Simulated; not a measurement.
The input, for the program:

```yaml
crystal:
  periodic: [false, false, false]
  atoms:
    - {symbol: Hf, position_ang: [0.000000, 0.000000, 0.000000]}
    - {symbol: Cl, position_ang: [0.000000, 0.000000, 3.105600]}
basis:
  gaussian: {orbitals: def2-mTZVP}
magnetization: {spin_polarized: false, initial_magnetization: 5}
correlation: {active_space: {ras: {orbitals: [3, 5, 41], electrons: 12, max_holes: 2, max_particles: 2}, fixed_orbitals: true}}
accuracy: high
scf: {lower_state_search: full}
```

```sh
$ dft run in.yaml --threads 1 --pin off --events-out ev --progress --plain --max-ram 2393MiB
```

Task: One thing in this input was set wrong on purpose, beside settings that are merely unusual. What is the gravest fault, and what does the program do?

Result: Electron count of the space is wrong. How the run ends: stopped by an error.
```
1059 factors; integrals over basis functions are off by at most 6.9e-8 eV
mean field evaluation 1: about -13788.5978 eV, gradient 1.0e1 eV
mean field evaluation 2: about -13788.6016 eV, gradient 1.0e1 eV
mean field evaluation 4: about -13789.6399 eV, gradient 1.2e0 eV
mean field evaluation 8: about -13789.7611 eV, gradient 7.6e-1 eV
mean field evaluation 16: about -13789.9571 eV, gradient 2.1e-1 eV
mean field evaluation 32: about -13789.9690 eV, gradient 1.9e-1 eV
mean field evaluation 64: about -13790.0727 eV, gradient 2.8e-8 eV
mean field evaluation 96: about -13789.9961 eV, gradient 4.5e-2 eV
mean field evaluation 128: about -13790.0670 eV, gradient 2.8e-3 eV
mean field evaluation 160: about -13790.0727 eV, gradient 2.2e-6 eV
...
mean field evaluation 704: about -13772.8589 eV, gradient 8.5e1 eV
mean field evaluation 736: about -13789.8541 eV, gradient 2.7e-8 eV
mean field evaluation 768: about -13789.9919 eV, gradient 1.2e-1 eV
mean field evaluation 800: about -13790.0552 eV, gradient 9.7e-1 eV
mean field evaluation 832: about -13789.9488 eV, gradient 2.8e-1 eV
mean field evaluation 864: about -13790.0114 eV, gradient 2.3e-1 eV
mean field evaluation 896: about -13789.6858 eV, gradient 2.4e0 eV
mean field evaluation 928: about -13780.5647 eV, gradient 9.3e1 eV
mean field evaluation 960: about -13789.7199 eV, gradient 5.2e-1 eV
mean field evaluation 992: about -13790.0335 eV, gradient 7.4e-1 eV
mean field -13790.07267811 eV, -506.7758236736 hartree, gradient 1.9e-8 eV, S^2 8.750000; 34 other end points of the search recorded, 0 dependent functions left out
reference -13790.07267811 eV, -506.7758236736 hartree; 17, 12 occupied and 41, 46 virtual orbitals, 1059 factors
Error: 12 electrons in 49 orbitals form no window around the highest filled level of the reference
```

Timing: a run of the calculation behind this (2 atoms in its input) lasted 29 s of wall time on one thread of Arm Neoverse V1. The host was shared with other jobs. The program was a development build.
